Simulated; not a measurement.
Born–Oppenheimer molecular dynamics of BH8NSi (11 atoms, charge 0, multiplicity 1). It starts at the highest image of a converged band. Of that band: Neighbouring images differ by up to 1.7 eV, so the band resolves the path poorly. A vibrational analysis at the climbing image gives one clearly imaginary mode, 1328i cm⁻¹: a first-order saddle point.

Computed with RKS BLYP-D4/6-31G* in the program.

```json
{"ensemble": "NVE (velocity Verlet)", "time step": "0.5 fs", "steps asked": "200", "starting velocities drawn for": "300 K", "seed": "10309"}
```

First frame:

```xyz
11
Properties=species:S:1:pos:R:3
B 0.082 -0.191 0.280
H -0.991 0.292 0.981
H 1.002 0.441 0.728
H -0.246 -0.064 -0.869
N 0.030 -1.711 0.820
H -0.420 -2.366 0.177
Si 1.248 -2.344 1.926
H 0.900 -3.764 2.248
H 2.634 -2.301 1.357
H 1.229 -1.520 3.172
H -0.844 -0.689 1.187
```

Question: What does the run give?

Answer: All steps were run.

* steps done: 200
* time covered: 100 fs
* mean temperature over the second half: 1484 K
* spread of the potential energy over the second half: 6.2 meV per atom
* mean potential energy of the second half above the start: -125.1 meV per atom

The conserved energy stayed within 0.25 meV per atom of its start (net change 0.066 meV per atom), so the integration is sound. The kinetic energy rose, since the run started high on the potential surface and went downhill. It ends in pieces (BH6NSi + H2), so much of that is their flight and rotation, not heat. A run of 0.1 ps of so small a system gives no equilibrium averages. The orbitals stay closed-shell, which can raise the energy where a bond breaks towards radicals; this wasn't checked here.

Question: What happens to the structure?

Answer: Between its relaxed ends the band would form H2–H11 and break B1–H2, N5–H11. These pairs go: H2–H11 1.01 → 0.71 Å, B1–H2 1.37 → 10.76 Å, N5–H11 1.39 → 12.12 Å. In the last frame they stand as after the step (other bonds may differ from the relaxed reactants and products). Also parted: B1–H11 1.39 → 11.10 Å. It ends as BH6NSi + H2. Pairs count as bonded within 1.25 times the sum of covalent radii (0.12 Å more for H–H). The details hang on the random start.

Question: How do temperature and energy run in time?

Answer: 
```tsv
time (fs)	T (K)	potential energy less start (eV)	conserved less start (meV/atom)
0	300	0.000	0.00
8	181	0.140	0.11
16	677	-0.437	0.17
24	1468	-1.358	0.07
32	1515	-1.412	0.18
40	1388	-1.264	0.22
48	1535	-1.436	0.09
56	1438	-1.323	0.06
64	1399	-1.279	-0.01
72	1573	-1.481	-0.07
80	1487	-1.380	0.06
88	1412	-1.294	0.04
96	1536	-1.437	0.07
```

The run took 7.5 min on 1 thread of Intel(R) Xeon(R) Platinum 8259CL CPU @ 2.50GHz (Skylake/Cascade Lake), on a shared host, peak memory 0.14 GiB.
